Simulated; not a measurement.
## Structure relaxation of CdNi

Computed with DFT PBE, scalar-relativistic, plane waves, PAW. Cutoff 420 eV, Γ-centred k mesh, Gaussian smearing, no spin polarisation in the final step.

A relaxed cell is given with its space group left out.

```xyz
4
Lattice="2.9035 0.0000 0.0000 -1.4518 2.5145 0.0000 0.0000 0.0000 8.5464" Properties=species:S:1:pos:R:3 pbc="T T T"
Cd    0.0000    0.0000    0.0000
Cd    0.0000    0.0000    4.2732
Ni    0.0000    1.6763    2.1366
Ni    1.4518    0.8382    6.4098
```

The zero of energy is the elements' standard structures at the same level; no fitted shifts are applied.

Question: What space group does it have?

Answer: P6_3/mmc (No. 194). Conventional cell: a = 2.904 Å, c = 8.546 Å. Cd is coordinated by 6 Ni at 2.72 Å and 6 Cd at 2.90 Å; around Ni lie 6 Cd at 2.72 Å and 6 Ni at 2.90 Å.

Question: What is its formation energy per atom?

Answer: 0.19 eV/atom.

Question: Is it a metal?

Answer: Yes, bands cross the Fermi level on the 18×18×6 mesh.

The final run used a 18×18×6 mesh on its 4-atom cell and 0.10 eV smearing. For metals, differences of a few meV/atom aren't resolved. The cell came from a trial start, so CdNi may not exist in this structure.

Cost: 3 runs of about 4.1 core-minutes in all, on Intel Xeon Platinum 8259CL (Skylake/Cascade Lake) (shared hosts).